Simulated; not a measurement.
**B2FH3: active-space calculation in Python**

Aim: an active-space calculation, for B2FH3, run from a script. SMILES: BBF.

Program: an electronic-structure code through its Python package. Level of theory: CASSCF/def2-SVP. These are calculated values, not measurements.

## Step 1: Starting point

Bond lengths: B1–B2 1.608 Å, B2–F3 1.433 Å, B1–H4 1.152 Å, B1–H5 1.235 Å, B2–H6 1.165 Å. Angles: B1–B2–F3 120.4°, B1–B2–H6 118.9°, F3–B2–H6 120.7°, B2–B1–H4 123.1°, B2–B1–H5 120.3°, H4–B1–H5 116.6°.

The script holds or builds the structure itself.

## Step 2: The script

cas_b2fh3.py

```python
'''Static correlation in B2FH3: natural occupations of an active space.'''

import warnings

import dft as az

GEOMETRY = '''
B    -0.40680    0.14540   -0.68800
B     0.41960   -0.26360    0.62880
F     0.66520    0.70000    1.66000
H    -0.60540   -0.58390   -1.55690
H    -0.85570    1.28950   -0.81260
H     0.82520   -1.35150    0.72260
'''

warnings.simplefilter('ignore', az.DeckWarning)

geometry = az.Crystal.molecule()
for line in GEOMETRY.strip().splitlines():
    symbol, *xyz = line.split()
    geometry = geometry.atom(symbol, [float(v) for v in xyz])

job = geometry.calculation().basis(gaussian='def2-SVP').correlation(active_electrons=2, active_orbitals=2)
for method in [None]:
    summary = (job if method is None else job.correlation(method)).run(threads=1).report
    space = summary['configurations']
    state = space['states'][0]
    print(method or 'casscf', f'total {summary["free_energy_ev"] / 27.211386246:.6f} Ha, active-space state {state["energy"]["hartree"]:.6f} Ha, mean field {summary["reference_energy_ev"] / 27.211386246:.6f} Ha')
    print('  determinants', state['n_determinants'], ' natural occupations', [round(n, 3) for n in space['natural_occupations']])
print('effectively unpaired electrons, sum of min(n, 2 - n):', round(sum(min(n, 2 - n) for n in space['natural_occupations']), 3))
```

## Step 3: The input behind the calls

The package turns the script's settings into the engine's input:

```yaml
crystal:
  periodic: [false, false, false]
  atoms:
    - { symbol: B, position_ang: [-0.4068, 0.1454, -0.688] }
    - { symbol: B, position_ang: [0.4196, -0.2636, 0.6288] }
    - { symbol: F, position_ang: [0.6652, 0.7, 1.66] }
    - { symbol: H, position_ang: [-0.6054, -0.5839, -1.5569] }
    - { symbol: H, position_ang: [-0.8557, 1.2895, -0.8126] }
    - { symbol: H, position_ang: [0.8252, -1.3515, 0.7226] }
basis:
  gaussian:
    orbitals: def2-SVP
correlation:
  active_space:
    window:
      electrons: 2
      orbitals: 2
```

## Step 4: The run

On the command line:

```console
$ python cas_b2fh3.py
```

The log of the run:

```text
casscf total -150.430810 Ha, active-space state -150.430810 Ha, mean field -150.411688 Ha
  determinants 4  natural occupations [1.984, 0.016]
effectively unpaired electrons, sum of min(n, 2 - n): 0.031
```

It took 1.7 s on 1 thread of Arm Neoverse V1, shared host; peak memory 0.15 GiB.

## Step 5: The run's own record

From the engine's report, whether the script printed it or not:

```csv
item,value
SCF cycles in all,11
orbitals,57
total energy (eV),-4093.43087
```

## Step 6: Results

```
           quantity          value
       total energy  -4093.4309 eV
natural occupations   1.984, 0.016
```

The natural occupations stay near whole numbers, so one determinant describes the state well. The geometry is a force-field or estimated start, not a minimum of this method, and the basis set is short of its limit. The active space starts as a window about the frontier orbitals and is then optimised, not chosen by chemistry.
